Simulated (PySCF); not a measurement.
**Where the electron goes**

Compound: C3H8FS (charge +1).
Cartesian coordinates in Å at the GFN2-xTB level; atoms count from 1:
```xyz
13
C3H8FS angstrom
C     -1.0370    1.1770    0.5917
S      0.0556    0.3588   -0.5936
C      1.5775    0.2578    0.3767
C     -0.5395   -1.3849   -0.3834
F     -0.5374   -1.6821    0.9270
H     -0.6693    2.1880    0.7451
H     -1.0546    0.6349    1.5337
H     -2.0349    1.2262    0.1632
H      2.3118   -0.3023   -0.1967
H      1.9475    1.2679    0.5309
H      1.3918   -0.2266    1.3319
H      0.1437   -2.0577   -0.9093
H     -1.5596   -1.4565   -0.7706
```

Method used: TDDFT PBE0/def2-SVPD, vertical, gas phase, core orbitals frozen in the response (PySCF).

Frontier orbitals with the atoms that hold most of them (Löwdin shares over 4%, at most four atoms; ? is withheld):

| orbital | ε (eV) | atoms |
| --- | --- | --- |
| HOMO-3 | -16.38 | C3 26%, C1 26%, H9 13%, H8 13% |
| HOMO-2 | -15.83 | S2 24%, F5 22%, C4 14%, C1 10% |
| HOMO-1 | -15.62 | ? |
| HOMO | -14.75 | S2 52%, F5 12%, C1 9%, C3 9% |
| LUMO | ? | ? |
| LUMO+1 | -4.96 | S2 50%, C1 16%, C3 16%, C4 5% |
| LUMO+2 | -3.98 | S2 29%, C4 18%, C3 12%, C1 12% |

(1) Which atoms hold the HOMO-1, and with what shares?

(2) Which atoms hold the LUMO, and with what shares?

(3) What is the LUMO energy, and the HOMO–LUMO gap?

## Answers

(1) F5 (bonded to C) 48%; C4 (bonded to F, S and 2 H) 23%; H13 (bonded to C) 10%; H12 (bonded to C) 10%. By element: fluorine 48%, carbon 23% or more, hydrogen 21% or more.

(2) S2 (bonded to 3 C) 50%; C4 (bonded to F, S and 2 H) 18%; C3 (bonded to S and 3 H) 8%; C1 (bonded to S and 3 H) 8%. By element: sulfur 50%, carbon 34%.

(3) ε(LUMO) = -5.32 eV; the gap is 9.44 eV (0.3469 hartree).

Task: How does S1 compare with the orbital gap of 9.44 eV?

Result: S1 is at 8.16 eV (f = 0.075), 1.28 eV below the gap, made of HOMO→LUMO (91%). Without the coupling terms of the response equations the lowest excitation would equal the gap.

Task: One configuration dominates each of S1, S2, S3 and S4. Which, and how do the shares of the two leading atoms of either orbital change from the occupied to the empty one?

Result: 
- S1 (8.16 eV, f 0.075), HOMO→LUMO (91%): S2 52% → 50%, F5 12% → at most 8%, C4 at most 9% → 18%
- S2 (8.28 eV, f 0.031), HOMO→LUMO+1 (96%): S2 52% → 50%, F5 12% → at most 5%, C1 9% → 16%
- S3 (8.69 eV, f 0.0001), HOMO-1→LUMO (97%): F5 48% → at most 8%, C4 23% → 18%, S2 at most 9% → 50%
- S4 (9.18 eV, f 0.041), HOMO-2→LUMO (84%): S2 24% → 50%, F5 22% → at most 8%, C4 14% → 18%

On one thread, Intel Xeon at 2.70 GHz (x86_64), no GPU, on a shared host, this took 23 s wall and 0.73 GiB of memory at its peak.

One conformer stands for the species.
